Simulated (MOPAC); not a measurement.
**CHNS (SMILES N=C=S) at PM7-HH**

What is the vertical ionisation energy of CHNS at PM7-HH? 

Program for the calculation: MOPAC 23.2.5.

3 further runs of the same task are left out: 3 set aside as unsound or not needed.

**1. The structure to begin with**

CHNS has 4 atoms, charge 0, and is taken as a singlet. As SMILES, `N=C=S`. Geometry: optimised at PM7-HH.

Bond lengths: N1–C2 1.183 Å, C2–S3 1.572 Å, N1–H4 0.960 Å. Angles: N1–C2–S3 179.9°, C2–N1–H4 179.8°.

**2. The harmonic vibrations at PM7-HH**

File chns.mop:

```
PM7-HH THERMO FORCE AUX(PRECISION=6) T=10M THREADS=1
isothiocyanic acid

N     -0.405367 +1     0.530848 +1    -0.407059 +1
C      0.294564 +1    -0.219759 +1     0.180718 +1
S      1.222944 +1    -1.218368 +1     0.962527 +1
H     -0.970587 +1     1.142315 +1    -0.885426 +1
```

Started as:

```bash
$ mopac chns.mop
```

chns.out:

```text
MOPAC v23.2.5
PM7-HH CALCULATION RESULTS
[...]
           Empirical Formula: C H N S  =     4 atoms
      MOLECULAR POINT GROUP   :   C*v
[...]
 DIPOLE           X         Y         Z       TOTAL
 POINT-CHG.    -3.203    -0.010    -0.000     3.203
 HYBRID        -0.625    -0.002    -0.000     0.625
 SUM           -3.828    -0.013    -0.000     3.828
          GRADIENT NORM =   0.01942
[...]
          ZERO POINT ENERGY       9.878 KCAL/MOL
[...]
 FREQUENCY            88.30         N 1 -- C 2         +35.8% (222.7%)      0.0%
[...]
 FREQUENCY           451.11         N 1 -- H 4         +40.3% ( 53.4%)      0.0%
[...]
 FREQUENCY           776.73         C 2 -- S 3         +45.9% (123.9%)    100.0%
[...]
 FREQUENCY          2186.45         N 1 -- C 2         +62.6% ( 97.9%)    100.0%
[...]
 FREQUENCY          2868.01         N 1 -- H 4         +93.4% ( 99.1%)    100.0%
[...]
   TEMP. (K)   PARTITION FUNCTION   H.O.F.    ENTHALPY  HEAT CAPACITY ENTROPY
                                   KCAL/MOL   CAL/MOLE    CAL/K/MOL  CAL/K/MOL
 298.00  VIB.     0.1081D+02                  1332.9392     7.3259     9.2035
         ROT.     0.1062D+04                   592.1869     1.9872    15.8342
         INT.     0.1148D+05                  1925.1261     9.3131    25.0377
         TRA.     0.4391D+27                  1480.4672     4.9680    38.1473
         TOT.                       31.965    3405.5933    14.2812    63.1850
 200.00  VIB.     0.4916D+01                   681.8816     5.8431     6.5739
         ROT.     0.7129D+03                   397.4409     1.9872    15.0418
[...]
           FORCE CONSTANT IN CARTESIAN COORDINATES (Millidynes/A)
    ATOM   CHEMICAL       X               Y               Z
   NUMBER   SYMBOL  FORCE CONSTANT  FORCE CONSTANT  FORCE CONSTANT
      1       N       22.663941        0.029692        0.029670
      2       C       21.345251        0.630340        0.630320
      3       S        5.349916        0.180880        0.180875
      4       H        4.491525        0.064694        0.064689
[...]
 * JOB ENDED NORMALLY *
[...]
```

Wall time 0.12 s (1 thread of Arm Neoverse N1, shared host).

**3. The doublet cation: a single-point energy at PM7-HH**

File run.mop:

```
PM7-HH DISP UHF 1SCF DOUBLET CHARGE=1 AUX(PRECISION=6) T=10M THREADS=1
CHNS charge 1

N     -0.405367 +1     0.530848 +1    -0.407059 +1
C      0.294564 +1    -0.219759 +1     0.180718 +1
S      1.222944 +1    -1.218368 +1     0.962527 +1
H     -0.970587 +1     1.142315 +1    -0.885426 +1
```

Started as:

```bash
$ mopac run.mop
```

run.out:

```text
MOPAC v23.2.5
PM7-HH CALCULATION RESULTS
[...]
           Empirical Formula: C H N S  =     4 atoms
      MOLECULAR POINT GROUP   :   C*v
[...]
     SCF FIELD WAS ACHIEVED
[...]
                              SUM =        238.34920 KCAL/MOL = FINAL HEAT OF FORMATION
          TOTAL ENERGY            =       -489.71528 EV
          ELECTRONIC ENERGY       =      -1087.64976 EV
          CORE-CORE REPULSION     =        597.93449 EV
          COSMO AREA              =         86.69 SQUARE ANGSTROMS
          COSMO VOLUME            =         69.18 CUBIC ANGSTROMS
          IONIZATION POTENTIAL    =         14.953044 EV
          ALPHA SOMO LUMO (EV)    =        -15.232 -6.677
          BETA  SOMO LUMO (EV)    =        -14.953 -8.704
          NO. OF ALPHA ELECTRONS  =          8
          NO. OF BETA  ELECTRONS  =          7
          MOLECULAR WEIGHT        =         59.0856         POINT GROUP:  C*v
[...]
                             CARTESIAN COORDINATES
   1    N       -0.405367000     0.530848000    -0.407059000
   2    C        0.294564000    -0.219759000     0.180718000
   3    S        1.222944000    -1.218368000     0.962527000
   4    H       -0.970587000     1.142315000    -0.885426000
           Empirical Formula: C H N S  =     4 atoms
      MOLECULAR POINT GROUP   :   C*v
[...]
              NET ATOMIC CHARGES AND DIPOLE CONTRIBUTIONS
  ATOM NO.   TYPE          CHARGE      No. of ELECS.   s-Pop       p-Pop       d-Pop
    1          N          -0.152221        5.1522     1.50868     3.64354
    2          C           0.151733        3.8483     1.14403     2.70424
    3          S           0.587831        5.4122     1.93460     3.37527     0.10230
    4          H           0.412657        0.5873     0.58734
 DIPOLE           X         Y         Z       TOTAL
 POINT-CHG.    -0.894     0.968    -0.757     1.519
 HYBRID        -0.492     0.531    -0.415     0.834
 SUM           -1.385     1.498    -1.172     2.353
[...]
                    (S**2)  =    0.786436
[...]
 * JOB ENDED NORMALLY *
[...]
```

Wall time 0.04 s (1 thread of Arm Neoverse N1, shared host).

**4. Results**

Level: PM7-HH.

| quantity | value |
| --- | --- |
| run 2, PM7-HH: heat of formation | 32.0 kcal/mol |
| doublet cation: total energy | -17.99670 Eh |
| doublet cation: HOMO energy (over α and β) | -14.95 eV |
| doublet cation: LUMO energy (over α and β) | -8.70 eV |
| doublet cation: dispersion energy | -0.27 kJ/mol |
| doublet cation: heat of formation | 238.3 kcal/mol |
| doublet cation: ⟨S²⟩ | 0.786 |
| vertical ionisation energy (to the doublet cation) | 8.950 eV |

What this shows: Removing an electron at fixed nuclei costs 8.95 eV (206 kcal/mol).
